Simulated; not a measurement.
Molecular dynamics of BH₃O

Input:

```yaml
crystal:
  periodic: [false, false, false]
  atoms:
    - { symbol: B, position_ang: [0.086718, 0.027017, -0.501025] }
    - { symbol: O, position_ang: [0.684171, -0.430732, 0.97457] }
    - { symbol: H, position_ang: [0.27686, -0.043983, 1.798233] }
    - { symbol: H, position_ang: [1.396047, 0.164285, 0.476318] }
    - { symbol: H, position_ang: [-1.146299, 0.002013, -0.351495] }
basis:
  gaussian: { orbitals: cc-pVDZ }
hamiltonian:
  xc: pbe
  dispersion: d4
md:
  timestep: 0.5
  n_steps: 200
  ensemble: nve
  temperature: 100.0
  initial_velocities: maxwell_boltzmann
  seed: 10246
```

Launched with:

```bash
$ dft run input.yaml --threads 1 --pin off --max-ram 2048MiB --backend cpu --events-out ev --progress --plain --runs-dir out
```

It starts at the highest image of a converged band. Of that band: Neighbouring images differ by up to 1.5 eV, so the band resolves the path poorly. A vibrational analysis at the climbing image gives one clearly imaginary mode, 897i cm⁻¹: a first-order saddle point.

Output, in part (step lines, the closing report, with atoms numbered from 0):

```
md step     0: t =     0.00 fs  T =   100.0 K  F+E_penalty+E_count = -2764.64163383 eV  E_kin = 0.038778 eV  conserved = -2764.60285583 eV  (24 SCF iters)
md step     1: t =     0.50 fs  T =    98.3 K  F+E_penalty+E_count = -2764.64097532 eV  E_kin = 0.038131 eV  conserved = -2764.60284421 eV  (30 SCF iters)
md step     2: t =     1.00 fs  T =    93.6 K  F+E_penalty+E_count = -2764.63909493 eV  E_kin = 0.036279 eV  conserved = -2764.60281565 eV  (30 SCF iters)
md step     3: t =     1.50 fs  T =    86.8 K  F+E_penalty+E_count = -2764.63643393 eV  E_kin = 0.033655 eV  conserved = -2764.60277942 eV  (30 SCF iters)
md step     4: t =     2.00 fs  T =    79.5 K  F+E_penalty+E_count = -2764.63355697 eV  E_kin = 0.030811 eV  conserved = -2764.60274624 eV  (31 SCF iters)
md step     5: t =     2.50 fs  T =    72.9 K  F+E_penalty+E_count = -2764.63098283 eV  E_kin = 0.028258 eV  conserved = -2764.60272532 eV  (30 SCF iters)
md step     6: t =     3.00 fs  T =    67.9 K  F+E_penalty+E_count = -2764.62903935 eV  E_kin = 0.026318 eV  conserved = -2764.60272183 eV  (30 SCF iters)
md step     7: t =     3.50 fs  T =    64.6 K  F+E_penalty+E_count = -2764.62778151 eV  E_kin = 0.025046 eV  conserved = -2764.60273562 eV  (30 SCF iters)
[... lines left out ...]
Total energy: -2764.67297828 eV, -101.5998579892 hartree
Atom 0 at     0.061135     0.009212    -0.527332 Å, force     0.296245    -0.131705    -0.352428 eV/Å
Atom 1 at     0.697366    -0.292959     0.969642 Å, force    -0.304708    -0.480484     0.419862 eV/Å
Atom 2 at     0.213312    -0.796675     1.688354 Å, force    -0.352948     0.107138     0.197029 eV/Å
Atom 3 at     1.516276    -0.817299     0.881013 Å, force     0.476014     0.342430    -0.455741 eV/Å
Atom 4 at    -1.138055    -0.259502    -0.285970 Å, force    -0.114602     0.162621     0.191278 eV/Å
Dipole moment:     0.123830    -0.513148     0.971402 e Å
```

The steps, from the saved trajectory:

```
time (fs)  T (K)  potential energy less start (eV)  conserved less start (meV/atom)
        0    100                             0.000                             0.00
        3     68                             0.013                             0.03
        6     47                             0.020                             0.01
        9     28                             0.028                             0.02
       12     42                             0.023                             0.02
       15     58                             0.016                             0.01
       18     66                             0.013                             0.02
       21     96                             0.002                             0.02
       24    164                            -0.025                             0.01
       27    232                            -0.051                             0.02
       30    283                            -0.071                             0.00
       33    307                            -0.080                             0.01
       36    334                            -0.091                             0.00
       39    289                            -0.073                             0.01
       42    224                            -0.048                             0.03
       45    215                            -0.045                             0.01
       48    203                            -0.040                             0.02
       51    189                            -0.034                             0.02
       54    231                            -0.051                             0.01
       57    319                            -0.085                             0.02
       60    398                            -0.116                            -0.01
       63    391                            -0.113                             0.02
       66    382                            -0.109                             0.01
       69    330                            -0.089                             0.00
       72    236                            -0.053                             0.02
       75    179                            -0.030                             0.02
       78    177                            -0.030                             0.02
       81    208                            -0.042                             0.00
       84    203                            -0.040                             0.01
       87    193                            -0.036                             0.01
       90    196                            -0.037                             0.03
       93    254                            -0.060                            -0.01
       96    253                            -0.059                             0.01
       99    205                            -0.041                             0.01
```

All steps were run. The conserved energy stayed within 0.035 meV per atom of its start (net change 0.022 meV per atom), so the integration is sound. The kinetic energy rose, since the run started high on the potential surface and went downhill. A run of 0.1 ps of so small a system gives no equilibrium averages. The orbitals stay closed-shell, which can raise the energy where a bond breaks towards radicals; this wasn't checked here.

Between its relaxed ends the band would form O2–H4 and break B1–H4. These pairs go: O2–H4 1.05 → 0.98 Å, B1–H4 1.64 → 2.19 Å. In the last frame they stand as after the step (other bonds may differ from the relaxed reactants and products). It ends as one piece, BH3O. Pairs count as bonded within 1.25 times the sum of covalent radii (0.12 Å more for H–H).

Last frame:

```xyz
5
Properties=species:S:1:pos:R:3
B 0.061 0.009 -0.527
O 0.697 -0.293 0.970
H 0.213 -0.797 1.688
H 1.516 -0.817 0.881
H -1.138 -0.260 -0.286
```

Time of the run: 100 s on 1 thread of Arm Neoverse V2, on a shared host, peak memory 0.078 GiB.
